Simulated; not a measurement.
A nudged elastic band was laid between two geometries of BClH₄Si (7 atoms, charge 0, multiplicity 1).

All numbers below come from RKS PBE0-D4/def2-SVP.

| Property | Result |
| --- | --- |
| movable images | 5 |
| climbing image | yes |
| spring | 5.0 eV/Å² |
| optimiser | quadratic models (default) |
| start path | IDPP |
| force threshold | 0.05 eV/Å |
| iteration limit | 60 |
| end points | relaxed |

Initial state:

```xyz
7
Properties=species:S:1:pos:R:3
B -1.019 0.004 -0.691
Si 0.629 -0.108 0.450
Cl 1.792 1.615 0.378
H -1.758 -0.954 -0.719
H -1.311 0.973 -1.348
H 0.246 -0.343 1.878
H 1.481 -1.255 0.007
```

Final state:

```xyz
7
Properties=species:S:1:pos:R:3
B -0.955 0.080 -0.709
Si 0.610 -0.370 0.448
Cl 1.112 1.655 0.703
H -2.023 0.344 -0.212
H -0.804 0.257 -1.894
H 0.351 -0.964 1.791
H 1.771 -1.070 -0.172
```

Task: Which bonds break or form, and what moves?

Result: No bond is made or broken. The dihedral H4–B1–Si2–H7 goes from 59 to 162°.

Task: What energy profile does the band end with?

Result: The forces met the threshold. The highest image is number 4 of 0 to 6, 0.031 eV above the first end and 0.015 eV above the last; the last end lies 0.016 eV above the first. A vibrational analysis at the climbing image gives one clearly imaginary mode, 113i cm⁻¹: a first-order saddle point.

```csv
image,path coordinate (Å),energy (eV),dihedral H4–B1–Si2–H7 (°)
0,0.00,0.000,59
1,0.37,0.003,74
2,0.74,0.013,91
3,1.10,0.026,108
4,1.47,0.031,126
5,1.84,0.024,144
6,2.20,0.016,162
```

Task: What is the geometry of the highest image?

Result: 
```xyz
7
Properties=species:S:1:pos:R:3
B -1.001 0.022 -0.703
Si 0.625 -0.230 0.461
Cl 1.330 1.720 0.723
H -2.119 -0.259 -0.345
H -0.850 0.519 -1.792
H 0.384 -0.802 1.818
H 1.691 -1.038 -0.207
```

Task: What are the harmonic wavenumbers there?

Result: 113i, 189, 419, 530, 640, 656, 723, 823, 909, 951, 1151, 2223, 2242, 2595, 2701 cm⁻¹.

Time of the run: 33 s on 1 thread of Intel(R) Xeon(R) 6975P-C (Granite Rapids) (shared host), peak memory 0.14 GiB.
